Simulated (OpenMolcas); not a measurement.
**One shape, several levels: triplet AlH2F**

Wanted: a comparison of 3 runs (UB3LYP/STO-3G, UPBE0/STO-3G, USVWN5/STO-3G) of triplet AlH2F. 

The calculation is run with OpenMolcas 26.06.

## Step 1: Starting point

AlH2F: 4 atoms, total charge 0, spin state triplet. As SMILES of the parent species, `[F][AlH2]`. The shape comes from GFN2-xTB, which is rough for such elements, and wasn't checked as a minimum. That shape belongs to the parent species and isn't relaxed for this state.

Bond lengths: F1–Al2 1.641 Å, Al2–H3 1.528 Å, Al2–H4 1.528 Å. Angles: F1–Al2–H3 119.2°, F1–Al2–H4 119.2°, H3–Al2–H4 121.7°.

## Step 2: A single-point energy at UB3LYP/STO-3G (run 1)

The input, test.inp:

```
&GATEWAY
 BasLib
 $CurrDir
 Coord
 4
 angstrom
 F       -0.346380      -0.014980       1.565240
 Al       0.008310       0.000330      -0.037310
 H       -0.387000      -1.197700      -0.898540
 H        0.725070       1.212360      -0.629380
 Basis
 STO-3G
 Group
 NoSym

&SEWARD
 GridInput
 Grid=UltraFine
 End of Grid

&SCF
 UHF
 Spin
 3
 KSDFT
 B3LYP
 Thresholds
 1e-10 1e-07 1e-07 1e-05
 PrOrbitals
 1 1
```

The basis set STO-3G is read from a file made from the Basis Set Exchange's data (not shown).

On the command line:

```console
export MOLCAS_MEM=1860
pymolcas test.inp > test.log
```

The program printed:

```text
--- Start Module: gateway ---
[...]
--- Stop Module: gateway /rc=_RC_ALL_IS_WELL_ ---
--- Start Module: seward ---
[...]
      Basis functions           16
--- Stop Module: seward /rc=_RC_ALL_IS_WELL_ ---
--- Start Module: scf ---
[...]
       Convergence after  19 Iterations
[...]
::    Total KS-DFT energy                            -338.8400005964
[...]
      Total spin, S                                     1.0006844797
[...]
      Total electronic charge=   24.000000
      Total            charge=   -0.000000
[...]
      Dipole Moment (debye):
      Origin of the operator (angstrom)=   -0.1253   -0.0054    0.5665
                   X= -1.4461E-01               Y= -5.9211E-03               Z=  6.5071E-01           Total=  6.6661E-01
      Quadrupole Moment (debye*angstrom):
[...]
--- Stop Module: scf /rc=_RC_ALL_IS_WELL_ ---
[...]
```

It took 7.8 s on 1 thread of Arm Neoverse V1, shared host; peak memory 0.37 GiB.

## Step 3: A single-point energy at UPBE0/STO-3G (run 2)

The input, test.input:

```
>>> EXPORT MOLCAS_PRINT=2

&GATEWAY
  BASLIB = $CurrDir
  COORD
  4
  angstrom
  F       -0.346380      -0.014980       1.565240
  Al       0.008310       0.000330      -0.037310
  H       -0.387000      -1.197700      -0.898540
  H        0.725070       1.212360      -0.629380
  BASIS = STO-3G
  GROUP = NoSym

&SEWARD
  GRIDINPUT
  Grid=UltraFine
  End of Grid

&SCF
  UHF
  SPIN = 3
  KSDFT = PBE0
  THRESHOLDS = 1e-10 1e-07 1e-07 1e-05
  PRORBITALS = 1 1
```

The basis set STO-3G is read from a file made from the Basis Set Exchange's data (not shown).

On the command line:

```console
export MOLCAS_MEM=1860
pymolcas test.input > test.log
```

The program printed:

```text
--- Start Module: gateway ---
[...]
--- Stop Module: gateway /rc=_RC_ALL_IS_WELL_ ---
--- Start Module: seward ---
[...]
      Basis functions           16
--- Stop Module: seward /rc=_RC_ALL_IS_WELL_ ---
--- Start Module: scf ---
[...]
       Convergence after  17 Iterations
[...]
::    Total KS-DFT energy                            -338.6403691600
[...]
      Total spin, S                                     1.0006240334
[...]
      Total electronic charge=   24.000000
      Total            charge=   -0.000000
[...]
      Dipole Moment (debye):
      Origin of the operator (angstrom)=   -0.1253   -0.0054    0.5665
                   X= -1.4285E-01               Y= -5.8385E-03               Z=  6.4270E-01           Total=  6.5841E-01
      Quadrupole Moment (debye*angstrom):
[...]
--- Stop Module: scf /rc=_RC_ALL_IS_WELL_ ---
[...]
```

It took 6.3 s on 1 thread of Arm Neoverse V1, shared host; peak memory 0.37 GiB.

## Step 4: The energy at USVWN5/STO-3G (run 3)

The input, test.input:

```
* AlFH2 Kohn-Sham DFT
>>> EXPORT MOLCAS_PRINT=2

&gateway
 baslib=$CurrDir
 coord
 4
 angstrom
 F       -0.346380      -0.014980       1.565240
 Al       0.008310       0.000330      -0.037310
 H       -0.387000      -1.197700      -0.898540
 H        0.725070       1.212360      -0.629380
 basis=STO-3G
 group=NoSym

&seward
 gridinput
 Grid=UltraFine
 End of Grid

&scf
 uhf
 spin=3
 ksdft=SVWN5
 thresholds=1e-10 1e-07 1e-07 1e-05
 prorbitals=1 1
```

The basis set STO-3G is read from a file made from the Basis Set Exchange's data (not shown).

On the command line:

```console
export MOLCAS_MEM=1860
pymolcas test.input > test.log
```

The program printed:

```text
--- Start Module: gateway ---
[...]
--- Stop Module: gateway /rc=_RC_ALL_IS_WELL_ ---
--- Start Module: seward ---
[...]
      Basis functions           16
--- Stop Module: seward /rc=_RC_ALL_IS_WELL_ ---
--- Start Module: scf ---
[...]
       Convergence after  21 Iterations
[...]
::    Total KS-DFT energy                            -337.0906936752
[...]
      Total spin, S                                     1.0001257838
[...]
      Total electronic charge=   24.000000
      Total            charge=   -0.000000
[...]
      Dipole Moment (debye):
      Origin of the operator (angstrom)=   -0.1253   -0.0054    0.5665
                   X= -7.6605E-02               Y= -3.0451E-03               Z=  3.4394E-01           Total=  3.5238E-01
      Quadrupole Moment (debye*angstrom):
[...]
--- Stop Module: scf /rc=_RC_ALL_IS_WELL_ ---
[...]
```

Run time: 5.7 s. Hardware: 1 thread of Arm Neoverse V1, shared host; peak memory 0.37 GiB.

## Step 5: Overview of the runs

```tsv
run	level	energy (Eh)	dipole moment (D)	⟨S²⟩	wall time
1	UB3LYP/STO-3G	-338.840001	0.67	2.002	7.8 s
2	UPBE0/STO-3G	-338.640369	0.66	2.002	6.3 s
3	USVWN5/STO-3G	-337.090694	0.35	2.000	5.7 s
```

## Step 6: Summary of results

```
            quantity          value
 run 3: total energy  -337.09069 Eh
run 3: dipole moment         0.35 D
         run 3: ⟨S²⟩          2.000
```

What this shows: The dipole moment (its size) runs from 0.35 D (USVWN5/STO-3G) to 0.67 D (UB3LYP/STO-3G). Totals of different functionals can't be ranked against each other. In runs 1, 2, 3 the basis is minimal, so the values are rough. All runs together took 20 s, the longest 7.8 s.
